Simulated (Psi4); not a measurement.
# M06-L/pcseg-3 (density fitting, sweep point 4) run of SiO2 (silicon dioxide molecule)

Aim: the vertical ionisation energy of SiO2 (silicon dioxide molecule) at M06-L/pcseg-3 (density fitting, sweep point 4), from 2 runs. 

The results are computed with Psi4 1.11.

## (1) Starting point

SiO2: 3 atoms, total charge 0, spin state singlet. As SMILES, `O=[Si]=O`. The shape is that of a PBE0-D4/def2-TZVP optimisation.

Bond lengths: O1–Si2 1.506 Å, Si2–O3 1.506 Å. Angles: O1–Si2–O3 180.0°.

## (2) A single-point energy at M06-L/pcseg-3 (density fitting, sweep point 4)

File input.inp:

```
memory 1.6 GB

molecule {
  0 1
  O      1.31851861     2.32360724     0.98031432
  Si    -0.00001890     0.00000000     0.00000000
  O     -1.31851861    -2.32362614    -0.98031432
  units bohr
  symmetry c1
}

set basis pcseg-3
set puream true
set scf_type df
set dft_radial_points 99
set dft_spherical_points 590

result, w = energy('m06-l', return_wfn=True)
```

Run with:

```bash
psi4 input.inp input.out -n 1
```

input.out:

```text
[...]
  Running in c1 symmetry.
[...]
  Nuclear repulsion =   89.956439058073471
[...]
  Multiplicity = 1
[...]
  Nalpha       = 15
  Nbeta        = 15
[...]
    Number of basis functions: 184
[...]
   @DF-RKS iter   1:  -439.48898852625962   -1.16064e-01   6.46019e-03 ADIIS/DIIS
[...]
   @DF-RKS iter  10:  -440.00977414299285   -2.20929e-08   3.93372e-08 DIIS
[...]
    Orbital Energies [Eh]
    ---------------------
    Doubly Occupied:
       1A    -65.844830     2A    -18.992558     3A    -18.992556
       4A     -5.300937     5A     -3.611499     6A     -3.611499
       7A     -3.599662     8A     -0.972861     9A     -0.949267
      10A     -0.435011    11A     -0.363632    12A     -0.349322
      13A     -0.349322    14A     -0.313867    15A     -0.313867
[...]
  @DF-RKS Final Energy:  -440.00977414299285
   => Energetics <=
    Nuclear Repulsion Energy =             89.9564390580734710
    One-Electron Energy =                -787.6536121207234373
    Two-Electron Energy =                 295.8225058611989198
    DFT Exchange-Correlation Energy =     -38.1351069415417854
    Empirical Dispersion Energy =           0.0000000000000000
    VV10 Nonlocal Energy =                  0.0000000000000000
    Total Energy =                       -440.0097741429928533
[...]
 Multipole Moments:
 ------------------------------------------------------------------------------------
     Multipole            Electronic (a.u.)      Nuclear  (a.u.)        Total (a.u.)
 ------------------------------------------------------------------------------------
 L = 1.  Multiply by 2.5417464519 to convert [e a0] to [Debye]
 Dipole X            :         -0.0000222           -0.0000001           -0.0000223
 Dipole Y            :         -0.0000004           -0.0000000           -0.0000004
 Dipole Z            :         -0.0000013           -0.0000000           -0.0000013
 Magnitude           :                                                    0.0000223
[...]
```

It took 36 s on 1 thread of Intel Xeon at 2.70GHz, shared host; peak memory 1.2 GiB.

## (3) The doublet cation at the same level

File input.in:

```
memory 1600 mb

molecule m {
  1 2
  O      1.31851861     2.32360724     0.98031432
  Si    -0.00001890     0.00000000     0.00000000
  O     -1.31851861    -2.32362614    -0.98031432
  units bohr
  symmetry c1
}

set basis pcseg-3
set reference uks
set puream true
set scf_type df
set dft_radial_points 99
set dft_spherical_points 590
set maxiter 100

e_tot, wfn = energy("m06-l", return_wfn=True)
```

Run with:

```bash
psi4 -i input.in -o input.out -n 1
```

input.out:

```text
[...]
  Running in c1 symmetry.
[...]
  Nuclear repulsion =   89.956439058073471
[...]
  Multiplicity = 2
[...]
  Nalpha       = 15
  Nbeta        = 14
[...]
    Number of basis functions: 184
[...]
   @DF-UKS iter   1:  -439.31168513307688    6.12392e-02   4.38937e-03 ADIIS/DIIS
[...]
   @DF-UKS iter  10:  -439.56266876041917   -3.70368e-08   2.12363e-07 DIIS
[...]
   @S^2 Observed:                7.749808012E-01
[...]
    Orbital Energies [Eh]
    ---------------------
    Alpha Occupied:
       1A    -66.172517     2A    -19.338999     3A    -19.338998
       4A     -5.627334     5A     -3.937359     6A     -3.936642
       7A     -3.927090     8A     -1.316468     9A     -1.294581
      10A     -0.747011    11A     -0.690610    12A     -0.683936
      13A     -0.668459    14A     -0.658923    15A     -0.632339
    Alpha Virtual:
      16A     -0.427028    17A     -0.323783    18A     -0.310609
      19A     -0.115562    20A     -0.097644    21A     -0.097593
      22A     -0.092386    23A     -0.053282    24A     -0.053194
      25A     -0.009244    26A     -0.001544    27A      0.000505
[...]
  @DF-UKS Final Energy:  -439.56266876041917
   => Energetics <=
    Nuclear Repulsion Energy =             89.9564390580734710
    One-Electron Energy =                -777.9281615768459233
    Two-Electron Energy =                 286.2140186630169865
    DFT Exchange-Correlation Energy =     -37.8049649046636986
    Empirical Dispersion Energy =           0.0000000000000000
    VV10 Nonlocal Energy =                  0.0000000000000000
    Total Energy =                       -439.5626687604191716
[...]
 Multipole Moments:
 ------------------------------------------------------------------------------------
     Multipole            Electronic (a.u.)      Nuclear  (a.u.)        Total (a.u.)
 ------------------------------------------------------------------------------------
 L = 1.  Multiply by 2.5417464519 to convert [e a0] to [Debye]
 Dipole X            :         -0.0000233           -0.0000001           -0.0000234
 Dipole Y            :         -0.0000004           -0.0000000           -0.0000004
 Dipole Z            :         -0.0000406           -0.0000000           -0.0000406
 Magnitude           :                                                    0.0000469
[...]
```

It took 55 s on 1 thread of Intel Xeon at 2.70GHz, shared host; peak memory 1.2 GiB.

## (4) Outcome

At M06-L/pcseg-3 (density fitting, sweep point 4):

| quantity | value |
| --- | --- |
| singlet SiO2: total energy | -440.00977 Eh |
| singlet SiO2: dipole moment | 0.00 D |
| singlet SiO2: HOMO energy | -8.54 eV |
| singlet SiO2: LUMO energy | -3.93 eV |
| singlet SiO2: HOMO–LUMO gap | 4.61 eV |
| doublet cation: total energy | -439.56267 Eh |
| doublet cation: HOMO energy (highest over α and β) | -16.71 eV |
| doublet cation: LUMO energy (lowest over α and β) | -15.83 eV |
| doublet cation: ⟨S²⟩ | 0.775 |
| vertical ionisation energy (to the doublet cation) | 12.166 eV |

What this shows: Removing an electron at fixed nuclei costs 12.17 eV (281 kcal/mol). The negative HOMO energy of the first species, 8.54 eV, lies 3.63 eV below that difference.
